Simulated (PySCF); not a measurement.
Isomers of C2H5OP, mass 76.008 u with the commonest isotopes. Method used: CAM-B3LYP/def2-SVPD in PySCF (dipole) on a GFN2-xTB geometry, gas phase. One conformer each, none proved a minimum here; rigid rotors.

Question: Order these by rotational constant C, smallest first.
A. `[H]/[P:4]=[CH:3]\[O:2][CH3:1]` with C1–O2–C3–P4 0°
B. `O=[PH]1CC1`
C. `[CH2:1]=[P:2][CH2:3][OH:4]` with C1–P2–C3–O4 -16°, P2–C3–O4–H -64°

Answer: A (3048 MHz), C (3361 MHz), B (4660 MHz).

Question: Order these by rotational constant A, largest first.
A. `[CH2:1]=[P:2][CH2:3][OH:4]` with C1–P2–C3–O4 -16°, P2–C3–O4–H -64°
B. `O=[PH]1CC1`
C. `[H]/[P:4]=[CH:3]\[O:2][CH3:1]` with C1–O2–C3–P4 0°

Answer: C (15787 MHz), B (14565 MHz), A (11057 MHz).

Question: Order these by rotational constant B, smallest first.
A. `[H]/[P:4]=[CH:3]\[O:2][CH3:1]` with C1–O2–C3–P4 0°
B. `[CH2:1]=[P:2][CH2:3][OH:4]` with C1–P2–C3–O4 -16°, P2–C3–O4–H -64°
C. `O=[PH]1CC1`

Answer: A (3689 MHz), B (4571 MHz), C (4992 MHz).

```csv
SMILES,point group,Ia (u·Å²),Ib (u·Å²),Ic (u·Å²),κ,μa (D),μb (D),μc (D)
O=[PH]1CC1,Cs,34.70,101.24,108.45,-0.93,3.76,0.01,1.81
C=PCO,–,45.71,110.56,150.37,-0.69,0.14,0.01,0.92
[H]/P=C\OC,Cs,32.01,136.99,165.79,-0.90,1.62,0.95,0.00
```

Cost: 3 timed runs behind this (TDDFT CAM-B3LYP/def2-SVPD; inputs of 9 atoms) took 7.4 to 25 s of wall time each, on one thread of Arm Neoverse N1 or Intel Xeon 6975P-C (where recorded). Some hosts were shared with other jobs.
